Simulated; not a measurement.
# Litharge PbO: band gap by level of theory

No measured gap is given here.

| level (code) | value (eV) | cell (Å³/atom) |
|---|---|---|
| LDA+SOC | 1.12 (indirect) | 19.84 |
| PBE+SOC | 1.16 (indirect) | 19.84 |
| PBEsol+SOC | 1.10 (indirect) | 19.84 |
| RPBE | 1.26 | 19.84 |
| rVV10 | 1.20 | 20.78 |
| r²SCAN+SOC | 1.46 (indirect) | 19.84 |
| PBE0 | 2.52 | 19.84 |
| G0W0@PBEsol+SOC | 2.01 ± 0.01 | 19.84 |

Computed values are for a static lattice. Spin–orbit coupling is included only where a level's name says +SOC; with heavier elements it mostly lowers gaps and can invert bands.  A ± on a computed value is a rough bar: the spread of its extrapolation, a floor set from checks against published values, or a statistical error. rVV10: the gap is read on the k mesh or supercell of the run alone and can be too large. G0W0@PBEsol+SOC: the bar covers only the basis extrapolation and the last step in k mesh, not the method's own error. Values are at the measured cell; rVV10 at the level's own relaxed cell. Cutoffs and k meshes differ between the levels. The program's density-functional and Hartree–Fock values are scalar-relativistic unless marked +SOC, with PAW data made under PBE.

The program is an electronic-structure code.
